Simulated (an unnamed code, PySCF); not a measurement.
Species: C3H4F2O, charge 0, multiplicity 1. SMILES: FC1(F)CCO1
Geometry from a B3LYP-D3(BJ)/def2-TZVP (unnamed code) optimisation:
```
C
H 1 1.0860
H 1 1.0860 2 110.92
C 1 1.5249 2 113.86 3 -129.98
F 4 1.3549 1 116.52 2 1.28
F 4 1.3549 5 105.69 1 -131.19
O 4 1.3848 5 111.98 6 -122.18
C 7 1.4634 4 91.73 5 -120.74
H 8 1.0886 7 110.78 4 -118.32
H 8 1.0886 9 110.79 7 123.36
```


Quantity: enthalpy of formation at 298 K (from the atomisation energy, B3LYP-D3(BJ)/def2-TZVP harmonic zero-point and thermal terms from PySCF, and the atoms' enthalpies of formation in the G2/97 table; no spin-orbit terms, and no core term in the frozen-core levels), in kcal/mol. Cores are frozen in the correlated levels unless marked. UHF or UKS for open shells. Spin-orbit coupling is left out. Non-relativistic unless marked X2C. The coupled-cluster limit lacks core correlation, which all-electron functionals hold. CBS(X,Y): correlation extrapolated as X^-3; Hartree-Fock from the larger set. [CCSD(T)-MP2]/basis is that difference in the basis named.

| level | program | enthalpy of formation at 298 K (kcal/mol) |
|---|---|---|
| HF/aug-cc-pVTZ | unnamed code | 161.4 |
| SVWN5/def2-TZVPD | unnamed code | -322.2 |
| PBE0/def2-SVP | unnamed code | -157.8 |
| CAM-B3LYP-D4/def2-TZVPD | unnamed code + dftd4 | -140.3 |

### Question
What does RI-MP2/CBS(cc-pVTZ,cc-pVQZ)+[CCSD(T)-MP2]/cc-pVTZ (unnamed code) give?

### Answer
-135.7 kcal/mol, so CAM-B3LYP-D4/def2-TZVPD differs from it by -4.6 kcal/mol.
